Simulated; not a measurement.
The gradient vanishes at this geometry of [H3Si]+ (point group D3h).

```xyz
4

Si     0.0003     0.0001     0.0004
H     -0.6251     1.3447    -0.0035
H      1.4773    -0.1315    -0.0137
H     -0.8524    -1.2132     0.0168
```
Charge +1, spin multiplicity 1.

Task: A frequency calculation with PBE/def2-TZVP, unrestricted as run follows. What does it show?

Result: Minimum. Vibrational wavenumbers (cm⁻¹): 807, 904, 905, 2196, 2280, 2280. No other multiplicity that converged ends lower. At this point <S²> = 0.00.
